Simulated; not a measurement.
Input for the program: R-wB97X-V/def2-TZVPPD on CHF3 (SMILES FC(F)F). Files ending in .json are basis or fitting sets from the Basis Set Exchange.

Input:
```yaml
crystal:
  periodic: [false, false, false]
  atoms:
    - {symbol: F, position_ang: [-0.17618582, 1.11912090, 2.43881783]}
    - {symbol: C, position_ang: [0.20808908, -0.05605473, 3.00360162]}
    - {symbol: F, position_ang: [-0.83178895, -0.53918166, 3.68689999]}
    - {symbol: F, position_ang: [1.20187801, 0.20666955, 3.85501103]}
    - {symbol: H, position_ang: [0.52625153, -0.74925678, 2.22632362]}
basis:
  gaussian:
    orbitals: def2-TZVPPD.json
hamiltonian:
  xc: {name: wB97X-V}
scf: {lower_state_search: off}
```

Output:

```
WARN dft: RAYON_NUM_THREADS=2 ignored (pool sized by the plan → 2); use --threads N
Functional definition: wB97X-V
these checks for a lower state are left out or cut short: stability, starts, cluster_reference, orbital_swaps, neighbouring_geometries, increment
integrals: 0.09 GiB planned
824 factors; their error is unknown
integrals: 0.13 GiB planned
229 factors; integrals over basis functions are off by at most 2.4e-5 eV
mean field: 0.87 GiB planned
mean field evaluation 1: about -9202.7590 eV, gradient 4.1e1 eV
mean field evaluation 2: about -9202.6795 eV, gradient 4.5e1 eV
mean field evaluation 4: about -9205.1799 eV, gradient 5.4e-1 eV
mean field evaluation 8: about -9205.1899 eV, gradient 3.8e-1 eV
mean field evaluation 16: about -9205.1900 eV, gradient 5.8e-6 eV
mean field -9205.18998135 eV, -338.2844923129 hartree, gradient 6.6e-7 eV, S^2 0.000000; 0 other end points of the search recorded, 0 dependent functions left out
reference -9205.18997890 eV, -338.2844922227 hartree; 17, 17 occupied and 157, 157 virtual orbitals, 824 factors
Total energy: -9205.18997890 eV, -338.2844922227 hartree
Checks for a lower state left out: stability, starts, cluster_reference, orbital_swaps, neighbouring_geometries, increment
```

The run converged.

Cost: around 5 core-seconds (rough).
